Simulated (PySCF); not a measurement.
A molecule has these computed properties:

| Item | Result |
|---|---|
| mean static polarisability (PBE/def2-TZVPD, PySCF; gas phase, geometry r2SCAN-D4/def2-TZVP) | 82.6 bohr³ |
| dipole moment (ωB97X/def2-TZVPD, PySCF; gas phase, geometry r2SCAN-D4/def2-TZVP) | 0.65 D |
| mean static polarisability (B3LYP/def2-TZVPD, PySCF; gas phase, geometry r2SCAN-D4/def2-TZVP) | 79.4 bohr³ |
| dipole moment (B3LYP/def2-TZVPD, PySCF; gas phase, geometry r2SCAN-D4/def2-TZVP) | 0.88 D |
| mean static polarisability (ωB97X/def2-TZVPD, PySCF; gas phase, geometry r2SCAN-D4/def2-TZVP) | 80.6 bohr³ |
| dipole moment (PBE/def2-TZVPD, PySCF; gas phase, geometry r2SCAN-D4/def2-TZVP) | 0.69 D |

Q: Which substance is it?
(A) CH3Mg (SMILES [CH3][Mg], multiplicity 2)
(B) HFMg (SMILES [F][MgH])
(C) CAuO (SMILES [O+]#[C-]->[Au], multiplicity 2)
(D) C3H4⁺ (propyne cation; SMILES of the neutral C#CC, charge +1, multiplicity 2)

A: A, CH3Mg (SMILES [CH3][Mg], multiplicity 2). The others differ: C3H4⁺ (propyne cation, charge +1, multiplicity 2) has mean static polarisability 32.5 bohr³ (PBE/def2-TZVPD, PySCF; gas phase, geometry B3LYP-D3(BJ)/def2-TZVP) and mean static polarisability 31.9 bohr³ (B3LYP/def2-TZVPD, PySCF; gas phase, geometry B3LYP-D3(BJ)/def2-TZVP); CAuO (SMILES [O+]#[C-]->[Au], multiplicity 2) has dipole moment 0.36 D (PBE/def2-TZVPD, PySCF; gas phase, geometry B3LYP-D3(BJ)/def2-TZVP) and mean static polarisability 55.6 bohr³ (PBE/def2-TZVPD, PySCF; gas phase, geometry B3LYP-D3(BJ)/def2-TZVP); HFMg (SMILES [F][MgH]) has mean static polarisability 27.2 bohr³ (B3LYP/def2-TZVPD, PySCF; gas phase, geometry r2SCAN-D4/def2-TZVPD) and dipole moment 1.51 D (B3LYP/def2-TZVPD, PySCF; gas phase, geometry r2SCAN-D4/def2-TZVPD).
